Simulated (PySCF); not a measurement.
Isomers of C3H6O2. Method: PySCF, TDDFT PBE0/def2-SVPD, vertical, gas phase, core orbitals frozen in the response. Geometries: GFN2-xTB; one conformer of each isolated species. Triplets are in the Tamm–Dancoff approximation.

A. `CCOC=O`
B. `C1COCO1`
C. `C1(COC1)O`
D. `COCC=O`

Lowest singlet levels (six at most, fewer where fewer were computed) with oscillator strengths:

1. 4.10 eV (f 0.000); 5.94 eV (f 0.001); 7.04 eV (f 0.007); 7.32 eV (f 0.017); 7.51 eV (f 0.035); 7.74 eV (f 0.010); T1 3.48 eV
2. 7.17 eV (f 0.027); 7.37 eV (f 0.004); 7.95 eV (f 0.016); 8.10 eV (f 0.002); 8.16 eV (f 0.050); 8.20 eV (f 0.015); T1 6.97 eV
3. 6.87 eV (f 0.026); 7.05 eV (f 0.007); 7.14 eV (f 0.022); 7.57 eV (f 0.004); 7.78 eV (f 0.013); 7.81 eV (f 0.000); T1 6.61 eV
4. 5.98 eV (f 0.002); 7.92 eV (f 0.035); 8.22 eV (f 0.119); 8.32 eV (f 0.000); 8.65 eV (f 0.004); 8.67 eV (f 0.065); T1 5.38 eV

Question: Which spectrum belongs to which structure?

Answer: 1 = D, 2 = B, 3 = C, 4 = A.
- A: S1 at 5.98 eV, HOMO→LUMO (98%); S1 has the pattern of n→π* at C=O; HOMO -8.36 and LUMO 0.04 eV.
- B: S1 at 7.17 eV, HOMO→LUMO (94%); Löwdin shares by element: HOMO oxygen 58%, carbon 13% or more, hydrogen 10% or more (atoms not listed hold the other 19%); LUMO carbon 48%, hydrogen 8% or more (atoms not listed hold the other 44%); HOMO -7.71 and LUMO 0.69 eV; point group Cs.
- C: S1 at 6.87 eV, HOMO→LUMO (84%), HOMO→LUMO+1 (15%); Löwdin shares by element: HOMO oxygen 60% or more, carbon 19% or more, hydrogen 5% or more (atoms not listed hold the other 16%); LUMO oxygen 24% or more, carbon 21% or more, hydrogen 18% or more (atoms not listed hold the other 36%); HOMO -7.55 and LUMO 0.50 eV; point group Cs, 1 of its 6 listed states under f = 0.0005.
- D: S1 at 4.10 eV, HOMO→LUMO (92%); Löwdin shares by element: HOMO oxygen 60%, carbon 25% or more (atoms not listed hold the other 15%); LUMO carbon 51% or more, oxygen 34% or more, hydrogen 6% or more; HOMO -7.45 and LUMO -1.15 eV.

Timing: 4 timed runs behind this (TDDFT PBE0/def2-SVPD; inputs of 11 atoms) took 10 to 16 s of wall time each, on one thread (processor not recorded).
